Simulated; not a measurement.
The structure below was handed to an optimiser as a first guess. Hydrogen isocyanide (intended: SMILES [C-]#[NH+]), all coordinates scaled by 0.88.

```xyz
3

C      0.9623     0.1364     0.0160
N     -0.0477    -0.0007    -0.0001
H     -0.9146    -0.1356    -0.0159
```
Charge 0, spin multiplicity 1.

**Question.** Where does a relaxation with PBE/6-31G, restricted take it?

**Answer.** After 5 energy evaluations the energy has fallen by 65.1 kcal/mol and the intended bonds are there. The end point (C∞v): minimum.

Final geometry:
```xyz
3

C      1.1221     0.1622     0.0190
N     -0.0630    -0.0090    -0.0011
H     -1.0591    -0.1532    -0.0180
```

Another start of this set ends 16.4 kcal/mol lower at this level (C#N; C∞v). Bonds are judged by distance (1.2 times the sum of covalent radii, 1.32 for bridging hydrogen, 1.5 where pieces are held stiffly; atoms across a flat four-ring of two O, N, S or halogen bridges, and doubly bridged s-block atoms, are not joined).
